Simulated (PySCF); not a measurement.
Order these species by their calculated properties.

Species are written as SMILES; each is one conformer at its optimised geometry, gas phase, non-relativistic unless stated. Electronic properties by PySCF.

The conformers computed, where there is a choice (atom-mapped SMILES and torsion angles):
- `[CH3:1][CH2:2][CH:3]([OH:4])[CH2:5][CH3:6]`: C1–C2–C3–O4 -60°, C2–C3–C5–C6 -176°, H–O4–C3–C2 -62°
- `[CH3:1][CH2:2][C:3](=[O:4])[O:5][CH3:6]`: C1–C2–C3–O4 0°, C2–C3–O5–C6 180°

The conformers of `C1=C[C@H]2CC[C@@H]1C2` aren't listed.

**Question.** Rank by dipole moment, lowest first (PBE0/pcSseg-1 at GFN2-xTB geometries).
A. `[SiH3][SiH3]`
B. `CCC(O)CC`
C. `[C-]#[N+]C(C)C`
D. `Cc1cccs1`
E. `Cl/C=C\Cl`

**Answer.** A (0.00 D), D (0.70 D), B (1.56 D), E (1.98 D), C (3.89 D).

**Question.** By how much do the two ends of that ranking differ?

**Answer.** By 3.89 D, between `[C-]#[N+]C(C)C` and `[SiH3][SiH3]`.

**Question.** Rank by HOMO–LUMO gap, highest first (PBE0/pcSseg-1 at GFN2-xTB geometries).
A. `C1=C[C@H]2CC[C@@H]1C2` (C7H10)
B. `CCC(=O)OC` (C4H8O2)
C. `Cl/C=C\Cl` (C2H2Cl2)
D. `N` (NH3)
E. `Cc1cccs1` (C5H6S)
F. `S=C=S` (CS2)

**Answer.** D (8.90 eV), B (8.45 eV), A (7.39 eV), C (6.96 eV), E (6.31 eV), F (5.94 eV).

**Question.** Rank by smallest rotational constant, highest first (GFN2-xTB).
A. `c1ccsc1C`
B. `CCC(=O)OC`
C. `S=C=S`
D. `Cl/C=C\Cl`
E. `FC(Cl)(Cl)Cl`

**Answer.** C (3.289 GHz), D (2.112 GHz), A (2.004 GHz), B (1.825 GHz), E (1.709 GHz).

**Question.** By how much do the two ends of that ranking differ?

**Answer.** By 1.580 GHz, between `S=C=S` and `FC(Cl)(Cl)Cl`.

**Question.** Rank by HOMO energy, lowest first (PBE0/pcSseg-1 at GFN2-xTB geometries).
A. `[SiH3][SiH3]` (Si2H6)
B. `CCC(=O)OC` (C4H8O2)
C. `N` (NH3)
D. `Cl/C=C\Cl` (C2H2Cl2)
E. `CCC(O)CC` (C5H12O)

**Answer.** A (-8.78 eV), B (-7.97 eV), E (-7.67 eV), D (-7.48 eV), C (-7.31 eV).

**Question.** Give the two extremes of that set in hartree.

**Answer.** `[SiH3][SiH3]`: -0.323 Eh; `N` (NH3): -0.269 Eh.

Timing: 10 timed runs behind this (inputs of 3 to 18 atoms) took 1.3 to 19 s of wall time each (median 7.1 s), on one thread (processor not recorded).
